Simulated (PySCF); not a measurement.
Ethynylcyclobutane, C₆H₈.
SMILES: `C#CC1CCC1`

The closed-shell ground state was solved at several levels (PySCF, density fitting, gas phase, non-relativistic). One conformer (not necessarily the lowest) at the PBE0-D3(BJ)/def2-SVP geometry, without solvent, vibrations or thermal averaging.

```tsv
level	basis functions	HOMO (eV)	LUMO (eV)	gap (eV)	dipole (D)
HF/pcSseg-2	328	-10.18	2.63	12.81	0.90
B3LYP/pcJ-1	242	-7.30	0.77	8.07	0.82
B3LYP/def2-SVPD	184	-7.33	0.39	7.72	0.87
```

(1) What might PBE0/pcSseg-1 (142 basis functions) give for the same quantities?

(2) Over all these levels, which gives the widest orbital gap and which the narrowest?

(3) How far do the dipole and the HOMO energy spread over the levels?

Answers

(1) HOMO -7.55 eV, LUMO 1.03 eV, gap 8.58 eV, dipole 0.82 D.

(2) HF/pcSseg-2 (Hartree–Fock, all exact exchange) has the widest, 12.81 eV, and B3LYP/def2-SVPD (global hybrid, 20 % exact exchange) the narrowest, 7.72 eV. Functional and basis both differ between the two, so the spread mixes both effects.

(3) The dipole runs from 0.82 to 0.90 D (mean 0.85 D) and the HOMO from -10.18 to -7.30 eV.

Wall-clock times with 14 atoms in the input: PBE0/pcSseg-1 NMR shielding, 14 s; HF/pcSseg-2 NMR shielding, 31 s; B3LYP/pcJ-1 indirect spin-spin coupling, 39 s; TDDFT B3LYP/def2-SVPD, 49 s. They ran on one thread (processor not recorded). Each time covers all that its run computed.
